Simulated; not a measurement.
A made-up structure of CHOS₂ (charge +1), closed shell:

```
5
angstrom
S -0.8419 1.4022 -0.1259
C -0.1602 -0.2916 0.1745
O 1.0472 -1.0059 -0.1057
S -0.4477 -1.9921 0.9058
H 0.4026 1.8873 -0.8487
```

It is relaxed with PBE-D4/def2-SVP and then PBE0-D4/def2-TZVP. Atoms count as bonded within 1.22 times the sum of their covalent radii (H–H: 0.88 Å). The end point is not checked to be a true minimum.

Problem. Does its bonding change? (Judge from chemistry; the calculation decides.)

Solution. By the calculation: No: no bond forms or breaks.

Where it ends: The first stage lowers the energy by 1.40 eV in 6 steps. It ends as CHOS₂ ([SH][C]1[O][S]1), total charge +1:
```
5
angstrom
S -0.7518 1.2517 -0.1123
C -0.1429 -0.2604 0.1557
O 0.9352 -0.8981 -0.0945
S -0.3997 -1.7785 0.8087
H 0.3592 1.6852 -0.7576
```

Labels in which every atom is bracketed show which atoms are joined, not bond orders.

For scale, one of the runs: PBE0-D4/def2-TZVP relaxation, 142 basis functions, launched by `dft run in.yaml --threads 2 --pin off --events-out ev --progress --plain --max-ram 4352MiB`. Hardware: 2 CPU threads of an Arm Neoverse V1, shared host. Wall time about 26 s.
